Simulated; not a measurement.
Saddle point of C3H4OS, closed shell (C₃H₄OS ([CH2][CH][C]([O])[SH]) → C₃H₄OS (C=CC(O)=S); bonds formed: H1–O6; bonds broken: H1–S2), PBE0-D4/def2-TZVP structure:

| atom | x (Å) | y (Å) | z (Å) |
| --- | --- | --- | --- |
| H1 | -0.7349 | -1.1124 | -2.1300 |
| S2 | 0.3505 | -1.7437 | -1.0971 |
| C3 | -0.3631 | -0.2353 | -0.7605 |
| C4 | -0.1470 | 0.6436 | 0.3784 |
| C5 | 0.6945 | 0.3534 | 1.3646 |
| O6 | -1.1746 | 0.0770 | -1.6810 |
| H7 | -0.7261 | 1.5612 | 0.3668 |
| H8 | 0.8365 | 1.0263 | 2.2017 |
| H9 | 1.2643 | -0.5700 | 1.3570 |

Energies are electronic, without zero-point energy. Barriers and step energies count from the start structure reached by relaxing down the imaginary mode; all methods use the PBE0-D4 structures, on which another method's saddle can fall below an end. Basis: def2-TZVPP, with def2-QZVPP for the basis limit; cores frozen in the correlated methods. B3LYP uses VWN-RPA correlation. Extrapolation: Hartree–Fock as exp(−7.88 √X), correlation as X^−2.97.

```csv
method,barrier (kcal/mol),step energy (kcal/mol)
SPW92,20.37,-1.10
PBE-D4,24.74,1.47
BLYP-D4,27.92,2.39
r2SCAN-D4,27.60,1.39
B97M-V,30.15,1.30
PBE0-D4,28.34,0.79
B3LYP-D4,30.48,1.63
r2SCAN0-D4,29.98,0.64
BHLYP-D4,34.91,1.20
CAM-B3LYP-D4,31.25,1.47
wB97X-V,?,2.10
wB97M-V,30.30,0.78
B2PLYP,29.81,1.26
PBE-QIDH,?,0.44
RPA on PBE,?,1.84
HF,43.21,2.42
MP2,28.35,0.57
CCSD,33.48,1.65
CCSD(T),30.59,1.22
```

**Question.** Fill in the withheld barriers. (Judge from chemistry; the value comes from the calculation.)

**Answer.** By the calculation: wB97X-V 31.52; RPA on PBE 29.77; PBE-QIDH 29.57 kcal/mol. Each is the energy of the saddle less that of the start structure, by the same method.

For comparison, the barrier by CCSD(T) at an estimated basis limit (MP2 extrapolated from triple and quadruple zeta, plus CCSD(T) − MP2 in triple zeta) is 29.90 kcal/mol.

The T1 diagnostic stays at or below 0.020. The restricted Hartree–Fock reference is unstable towards an unrestricted one at one or more of these structures.

Labels in which every atom is bracketed show which atoms are joined, not bond orders.

For scale, one of the runs: CCSD(T)/def2-TZVPP, 222 basis functions (an equivalent command: `dft run in.yaml --threads 4`). Hardware: 4 CPU threads, shared host. Wall time 27 s; peak host memory 3.9 GiB.
